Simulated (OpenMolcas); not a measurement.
# CH2P2 (SMILES P#CP) at SOS-MP2/def-SVP (RICD fitting)

Aim: the energy change on altering one bond length of CH2P2 at SOS-MP2/def-SVP (RICD fitting), from 2 runs. 

Program for the calculation: OpenMolcas 26.06.

12 further runs of the same task are left out: 12 set aside as unsound or not needed.

**1. The system as given**

The species is CH2P2 (5 atoms), meant as a singlet with charge 0. SMILES: `P#CP`. Geometry: relaxed at GFN2-xTB.

Bond lengths: P1–C2 1.562 Å, C2–P3 1.749 Å, P3–H4 1.401 Å, P3–H5 1.401 Å. Angles: P1–C2–P3 172.2°, C2–P3–H4 96.0°, C2–P3–H5 95.9°, H4–P3–H5 92.6°.

**2. The energy at SOS-MP2/def-SVP (RICD fitting)**

job.input reads:

```
* CH2P2 SOS-MP2
>>> EXPORT MOLCAS_PRINT=2

&gateway
 coord
 5
 angstrom
 P       -0.184270      -1.526160       1.855470
 C       -0.179400      -0.463280       0.711510
 P       -0.345190       0.838030      -0.445400
 H       -0.313860       0.025160      -1.585910
 H        1.022730       1.126250      -0.535670
 basis
 def-SVP
 group
 NoSym
 ricd

&seward

&scf
 prorbitals
 0

&mbpt2
 sosmp2
 frozen
 11
```

Started as:

```bash
$ export MOLCAS_MEM=1860
$ pymolcas job.input > job.log
```

The program printed:

```text
--- Start Module: gateway ---
[...]
--- Stop Module: gateway /rc=_RC_ALL_IS_WELL_ ---
[...]
      Basis functions           60
[...]
--- Start Module: scf ---
[...]
       Convergence after  13 Iterations
[...]
::    Total SCF energy                               -720.1991925053
[...]
      Total spin, S                                     0.0000000000
[...]
      Total electronic charge=   38.000000
      Total            charge=   -0.000000
[...]
      Dipole Moment (debye):
      Origin of the operator (angstrom)=   -0.2348   -0.3385    0.6592
                   X=  4.5268E-01               Y=  6.2372E-03               Z= -5.6876E-01           Total=  7.2695E-01
      Quadrupole Moment (debye*angstrom):
[...]
--- Stop Module: scf /rc=_RC_ALL_IS_WELL_ ---
[...]
--- Start Module: mbpt2 ---
[...]
WARNING!
Default frozen orbitals as non valence orbitals is overwritten by user input.
Default values:  11
[...]
::    Total MBPT2 energy                             -720.5560331528
[...]
--- Stop Module: mbpt2 /rc=_RC_ALL_IS_WELL_ ---
[...]
```

It took 2.8 s on 1 thread of Arm Neoverse V2, shared host; peak memory 0.23 GiB.

**3. The distorted shape**

job.input reads:

```
&GATEWAY
 Coord
 5
 angstrom
 P       -0.191575      -3.120460       3.571388
 C       -0.179400      -0.463280       0.711510
 P       -0.345190       0.838030      -0.445400
 H       -0.313860       0.025160      -1.585910
 H        1.022730       1.126250      -0.535670
 Basis
 def-SVP
 Group
 NoSym
 RICD

&SEWARD

&SCF
 PrOrbitals
 0

&MBPT2
 SOSMP2
 Frozen
 11
```

Started as:

```bash
$ export MOLCAS_MEM=1860
$ pymolcas job.input > job.log
```

The program printed:

```text
--- Start Module: gateway ---
[...]
--- Stop Module: gateway /rc=_RC_ALL_IS_WELL_ ---
[...]
      Basis functions           60
[...]
--- Start Module: scf ---
[...]
       Convergence after  39 Iterations
[...]
::    Total SCF energy                               -719.8000213894
[...]
      Total spin, S                                     0.0000000000
[...]
      Total electronic charge=   38.000000
      Total            charge=   -0.000000
[...]
      Dipole Moment (debye):
      Origin of the operator (angstrom)=   -0.2378   -0.9886    1.3589
                   X=  4.2987E-01               Y=  9.9613E-01               Z= -1.5336E+00           Total=  1.8785E+00
      Quadrupole Moment (debye*angstrom):
[...]
--- Stop Module: scf /rc=_RC_ALL_IS_WELL_ ---
[...]
--- Start Module: mbpt2 ---
[...]
WARNING!
Default frozen orbitals as non valence orbitals is overwritten by user input.
Default values:  11
[...]
::    Total MBPT2 energy                             -720.2419872284
[...]
--- Stop Module: mbpt2 /rc=_RC_ALL_IS_WELL_ ---
[...]
```

Wall time 3.6 s (1 thread of Arm Neoverse V2, shared host); peak memory 0.23 GiB.

**4. Outcome**

At SOS-MP2/def-SVP (RICD fitting), 11 core orbitals frozen:

```
                                                         quantity          value
                                        first shape: total energy  -720.55603 Eh
                  first shape: dipole moment (mean-field density)         0.73 D
                 first shape: HOMO energy (Hartree–Fock orbitals)       -9.29 eV
                 first shape: LUMO energy (Hartree–Fock orbitals)        1.89 eV
               first shape: HOMO–LUMO gap (Hartree–Fock orbitals)       11.18 eV
        first shape: correlation energy (11 core orbitals frozen)     -356.8 mEh
                                    distorted shape: total energy  -720.24199 Eh
              distorted shape: dipole moment (mean-field density)         1.88 D
             distorted shape: HOMO energy (Hartree–Fock orbitals)       -5.87 eV
             distorted shape: LUMO energy (Hartree–Fock orbitals)       -2.29 eV
           distorted shape: HOMO–LUMO gap (Hartree–Fock orbitals)        3.58 eV
    distorted shape: correlation energy (11 core orbitals frozen)     -442.0 mEh
energy change with the P1–C2 bond stretched from 1.562 to 3.904 Å       8.546 eV
```

What this shows: One bond (distorted shape) is far stretched, which a spin-restricted single reference describes badly; perturbation theory on it can break down and give far too much correlation. With the P1–C2 bond stretched from 1.562 to 3.904 Å the energy rises by 8.55 eV (825 kJ/mol). The first shape isn't relaxed at this level, so the change isn't measured from a minimum. A restricted reference can't describe the breaking bond well at this length.
